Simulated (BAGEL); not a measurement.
**H2S2 (SMILES SS): CASPT2(14,10)/6-31G(d) (density fitting with cc-pvqz-jkfit, spherical functions)**

Aim: the vertical ionisation energy of H2S2 at CASPT2(14,10)/6-31G* (density fitting with cc-pvqz-jkfit, spherical functions), from 2 runs. 

The calculation is run with BAGEL 1.2.2.

7 further runs of the same task are left out: 7 set aside as unsound or not needed.

## Step 1: Starting point

H2S2: 4 atoms, total charge 0, spin state singlet. As SMILES, `SS`. Geometry: relaxed at PBE0-D4/def2-TZVP.

Bond lengths: S1–S2 2.046 Å, S1–H3 1.347 Å, S2–H4 1.347 Å. Angles: S1–S2–H4 98.6°, S2–S1–H3 98.6°.

## Step 2: A single-point energy at CASPT2(14,10)/6-31G(d) (density fitting with cc-pvqz-jkfit, spherical functions)

File input.json:

```json
{ "bagel" : [

{
  "title" : "molecule",
  "basis" : "6-31gs.json",
  "df_basis" : "cc-pvqz-jkfit",
  "angstrom" : "true",
  "geometry" : [
    { "atom" : "S", "xyz" : [       0.784480,      -0.789210,       0.166690 ] },
    { "atom" : "S", "xyz" : [       0.060220,       1.121560,       0.067360 ] },
    { "atom" : "H", "xyz" : [      -0.225420,      -1.352590,       0.856880 ] },
    { "atom" : "H", "xyz" : [      -0.619290,       1.020250,      -1.090950 ] }
  ]
},

{ "title" : "hf" },

{ "title" : "casscf", "nstate" : 1, "nact" : 10, "nclosed" : 10, "maxiter" : 200, "natocc" : "true" },

{ "title" : "print", "file" : "orbitals.molden", "orbitals" : "true" },

{ "title" : "smith", "method" : "caspt2", "ms" : "true", "xms" : "true", "sssr" : "true", "shift" : 0.0, "ncore" : 10 }

]}
```

The basis set 6-31G* is read from a file made from the Basis Set Exchange's data (not shown).

Run with:

```
$ BAGEL_NUM_THREADS=1 BAGEL input.json > input.out
```

The log of the run:

```text
* using 1 threads per process

  ===============================================================
  ===============================================================

  *** Geometry ***

  { "atom" : "S", "xyz" : [      1.482452,     -1.491391,      0.314998 ] },
  { "atom" : "S", "xyz" : [      0.113799,      2.119441,      0.127292 ] },
  { "atom" : "H", "xyz" : [     -0.425982,     -2.556025,      1.619269 ] },
  { "atom" : "H", "xyz" : [     -1.170288,      1.927993,     -2.061597 ] },

  Number of auxiliary basis functions:      398

  Since a DF basis is specified, we compute 2- and 3-index integrals:
    o Being stored without compression. Storage requirement is 0.005 GB

  Number of basis functions:       40
  Number of electrons      :       34

    * METHOD: MOLECULE                             0.12

  *** RHF ***

  === Nuclear Repulsion ===
    85.4431433822

      * DIIS with orbital gradients will be used.

  === RHF iteration (6-31gs.json) ===
      0       -796.14214665          0.01215461           0.02
      1       -796.16843867          0.00302358           0.02
      2       -796.17039111          0.00093739           0.02
      3       -796.17060967          0.00013174           0.02
      4       -796.17061728          0.00003982           0.02
      5       -796.17061785          0.00001070           0.02
      6       -796.17061795          0.00000437           0.02
      7       -796.17061797          0.00000145           0.02
      8       -796.17061797          0.00000044           0.02
      9       -796.17061797          0.00000010           0.02
     10       -796.17061797          0.00000003           0.02
     11       -796.17061797          0.00000001           0.02
    * SCF iteration converged.

    * Permanent dipole moment:
           (    0.543104,     0.213682,     0.150486) a.u.

    * METHOD: HF                                   0.26

  ---------------------------
      CASSCF calculation
  ---------------------------

    * nstate   :      1
    * nclosed  :     10
    * nact     :     10
    * nvirt    :     20
  === CASSCF iteration (6-31gs.json) ===

    * Using the second-order algorithm

      0  0      -796.19738550     2.75e-03      0.28

      1  0      -796.22497862     1.45e-03      0.31

      2  0      -796.22716212     3.35e-04      0.30

      3  0      -796.22747329     1.85e-04      0.30

      4  0      -796.22755653     1.04e-04      0.29

      5  0      -796.22758071     5.74e-05      0.29

      6  0      -796.22758787     3.15e-05      0.29

      7  0      -796.22758999     1.72e-05      0.29

      8  0      -796.22759062     9.38e-06      0.30

      9  0      -796.22759080     5.10e-06      0.29

     10  0      -796.22759086     2.78e-06      0.30

     11  0      -796.22759087     1.51e-06      0.29

     12  0      -796.22759088     8.20e-07      0.29

     13  0      -796.22759088     4.45e-07      0.29

     14  0      -796.22759088     2.42e-07      0.29

     15  0      -796.22759088     1.31e-07      0.29

     16  0      -796.22759088     7.14e-08      0.29

     17  0      -796.22759088     3.87e-08      0.29

     18  0      -796.22759088     2.10e-08      0.28

     19  0      -796.22759088     1.14e-08      0.28

     20  0      -796.22759088     6.22e-09      0.28

    * Second-order optimization converged. *

     guess   0:   closed 1111111...           open ..........

  === FCI iteration ===

      0  0      -796.16969747     2.32e-03      0.01
      1  0      -796.22318862     7.29e-04      0.01
      2  0      -796.22719588     2.19e-04      0.01
      3  0      -796.22754243     7.49e-05      0.01
      4  0      -796.22758338     3.09e-05      0.01
      5  0      -796.22758981     1.22e-05      0.01
      6  0      -796.22759071     4.72e-06      0.01
      7  0      -796.22759085     1.79e-06      0.01
      8  0      -796.22759088     7.22e-07      0.01
      9  0      -796.22759088     2.70e-07      0.01
     10  0      -796.22759088     9.29e-08      0.01
     11  0      -796.22759088     3.10e-08      0.01
     12  0      -796.22759088     1.06e-08      0.01
     13  0      -796.22759088     3.88e-09      0.01
     14  0      -796.22759088     1.55e-09      0.01
     15  0      -796.22759088     5.71e-10      0.01
     16  0      -796.22759088     2.20e-10      0.01
     17  0 *    -796.22759088     8.98e-11      0.01

     * ci vector, state   0, <S^2> = 0.0000
       2222222...     0.9770898725
       222222.2..    -0.1067566757
       22222.2..2    -0.0535474648
       2222.22.2.    -0.0522524040
       2222ba2.ab    -0.0521490934
       2222ab2.ba    -0.0521490934
       22222.2.2.    -0.0516080338

    * METHOD: CASSCF                               6.33

    * METHOD: PRINT                                0.00

  === SMITH program ===

    * freezing 10 orbitals

    * Approximate memory requirement for SMITH calulation per MPI process:
      o Storage requirement for T-amplitude, lambda, and residual is 0.00 GB
      o Storage requirement for MO integrals is 0.00 GB
    * Calculating and saving rdm4f

    * Zeroth order energy : state  0       -8.6411111168

    * CASPT2 iteration is performed using redundant basis

      ---- iteration ----

        0    -0.18931950     0.00969802      0.20
        1    -0.19060279     0.00091125      0.20
        2    -0.19062406     0.00009769      0.20
        3    -0.19062424     0.00001121      0.20
        4    -0.19062425     0.00000161      0.20
        5    -0.19062425     0.00000020      0.20

      -------------------

    * CASPT2 energy : state  0     -796.4182151246
        reference weight              0.9279701908

    * METHOD: SMITH                                9.24

  ===============================================================
```

Wall time 16 s (1 thread of Arm Neoverse V1, shared host); peak memory 1.7 GiB.

## Step 3: The doublet cation, same level

File calc.json:

```json
{ "bagel": [

{
  "title": "molecule",
  "basis": "6-31gs.json",
  "df_basis": "cc-pvqz-jkfit",
  "angstrom": true,
  "geometry": [
    { "atom": "S", "xyz": [       0.784480,      -0.789210,       0.166690 ] },
    { "atom": "S", "xyz": [       0.060220,       1.121560,       0.067360 ] },
    { "atom": "H", "xyz": [      -0.225420,      -1.352590,       0.856880 ] },
    { "atom": "H", "xyz": [      -0.619290,       1.020250,      -1.090950 ] }
  ]
},

{
  "title": "hf",
  "charge": 2
},

{
  "title": "casscf",
  "nstate": 1,
  "nact": 10,
  "nclosed": 10,
  "charge": 1,
  "nspin": 1,
  "maxiter": 200,
  "natocc": true
},

{
  "title": "print",
  "file": "orbitals.molden",
  "orbitals": true
},

{
  "title": "smith",
  "method": "caspt2",
  "ms": true,
  "xms": true,
  "sssr": true,
  "shift": 0.0,
  "ncore": 10
}

]}
```

The basis set 6-31G* is read from a file made from the Basis Set Exchange's data (not shown).

Run with:

```
$ BAGEL_NUM_THREADS=1 BAGEL calc.json > calc.out
```

The log of the run:

```text
* using 1 threads per process

  ===============================================================
  ===============================================================

  *** Geometry ***

  { "atom" : "S", "xyz" : [      1.482452,     -1.491391,      0.314998 ] },
  { "atom" : "S", "xyz" : [      0.113799,      2.119441,      0.127292 ] },
  { "atom" : "H", "xyz" : [     -0.425982,     -2.556025,      1.619269 ] },
  { "atom" : "H", "xyz" : [     -1.170288,      1.927993,     -2.061597 ] },

  Number of auxiliary basis functions:      398

  Since a DF basis is specified, we compute 2- and 3-index integrals:
    o Being stored without compression. Storage requirement is 0.005 GB

  Number of basis functions:       40
  Number of electrons      :       34

    * METHOD: MOLECULE                             0.11

  *** RHF ***

  === Nuclear Repulsion ===
    85.4431433822

      * DIIS with orbital gradients will be used.

  === RHF iteration (6-31gs.json) ===
      0       -795.02360781          0.02149308           0.02
      1       -795.13217032          0.00619577           0.02
      2       -795.13865061          0.00156676           0.01
      3       -795.13965204          0.00061701           0.01
      4       -795.13994108          0.00031011           0.01
      5       -795.14005283          0.00014359           0.01
      6       -795.14007992          0.00008321           0.01
      7       -795.14009096          0.00004709           0.02
      8       -795.14009374          0.00002777           0.02
      9       -795.14009433          0.00000539           0.02
[... 7 lines of this table left out ...]
     17       -795.14009434          0.00000002           0.02
     18       -795.14009434          0.00000001           0.02
     19       -795.14009434          0.00000001           0.02
     20       -795.14009434          0.00000001           0.02
    * SCF iteration converged.

    * Permanent dipole moment:
           (    1.003314,     0.394740,     0.278011) a.u.

    * METHOD: HF                                   0.37

  ---------------------------
      CASSCF calculation
  ---------------------------

    * nstate   :      1
    * nclosed  :     10
    * nact     :     10
    * nvirt    :     20
  === CASSCF iteration (6-31gs.json) ===

    * Using the second-order algorithm

      0  0      -795.84963608     1.65e-02      0.57

      1  0      -795.88500571     1.96e-03      0.53

      2  0      -795.88903714     3.55e-04      0.52

      3  0      -795.88931493     1.60e-04      0.52

      4  0      -795.88938746     9.18e-05      0.53

[... 69 lines of this table left out ...]

     40  0      -795.89109038     1.09e-08      0.56

     41  0      -795.89109038     6.14e-09      0.55

    * Second-order optimization converged. *

     guess   0:   closed 111111....           open ......1...

  === FCI iteration ===

      0  0      -795.82456556     1.84e-03      0.02
      1  0      -795.88458815     6.39e-04      0.02
      2  0      -795.89034330     2.12e-04      0.02
      3  0      -795.89096489     7.56e-05      0.02
      4  0      -795.89106126     3.61e-05      0.02
      5  0      -795.89108351     1.75e-05      0.02
      6  0      -795.89108836     7.99e-06      0.02
      7  0      -795.89108940     3.67e-06      0.02
      8  0      -795.89108965     1.99e-06      0.02
      9  0      -795.89108976     1.73e-06      0.02
[... 6 lines of this table left out ...]
     16  0      -795.89109038     1.50e-07      0.02
     17  0      -795.89109038     7.17e-08      0.02
     18  0      -795.89109038     3.19e-08      0.02
     19  0      -795.89109038     1.33e-08      0.02
    ** throwing out 1 trial vectors **
     20  0      -795.89109038     5.18e-09      0.02
    ** throwing out 1 trial vectors **
     21  0      -795.89109038     2.04e-09      0.02
    ** throwing out 1 trial vectors **
     22  0      -795.89109038     9.90e-10      0.02
    ** throwing out 1 trial vectors **
     23  0      -795.89109038     5.05e-10      0.02
    ** throwing out 1 trial vectors **
     24  0      -795.89109038     2.44e-10      0.02
    ** throwing out 1 trial vectors **
     25  0      -795.89109038     1.10e-10      0.02
    ** throwing out 1 trial vectors **
     26  0 *    -795.89109038     4.55e-11      0.01

     * ci vector, state   0, <S^2> = 0.7500
       222222a...     0.9715932819
       22222.a2..     0.1040266549
       222.22a.2.     0.0995666133
       2222.2a..2     0.0913276587

    * METHOD: CASSCF                              24.16

    * METHOD: PRINT                                0.00

  === SMITH program ===

    * freezing 10 orbitals

    * Approximate memory requirement for SMITH calulation per MPI process:
      o Storage requirement for T-amplitude, lambda, and residual is 0.00 GB
      o Storage requirement for MO integrals is 0.00 GB
    * Calculating and saving rdm4f

    * Zeroth order energy : state  0      -11.5509222714

    * CASPT2 iteration is performed using redundant basis

      ---- iteration ----

        0    -0.17454901     0.00796670      0.20
        1    -0.17546148     0.00066371      0.20
        2    -0.17547383     0.00006825      0.21
        3    -0.17547392     0.00000657      0.20
        4    -0.17547392     0.00000093      0.20

      -------------------

    * CASPT2 energy : state  0     -796.0665643040
        reference weight              0.9318474143

    * METHOD: SMITH                               10.72

  ===============================================================
```

Run time: 36 s. Hardware: 1 thread of Arm Neoverse V1, shared host; peak memory 3 GiB.

## Step 4: What came out

At CASPT2(14,10)/6-31G* (density fitting with cc-pvqz-jkfit, spherical functions), 10 core orbitals frozen:

| quantity | value |
| --- | --- |
| singlet H2S2: total energy | -796.41822 Eh |
| doublet cation: total energy | -796.06656 Eh |
| vertical ionisation energy (to the doublet cation) | 9.569 eV |

In words: Removing an electron at fixed nuclei costs 9.57 eV (923 kJ/mol).
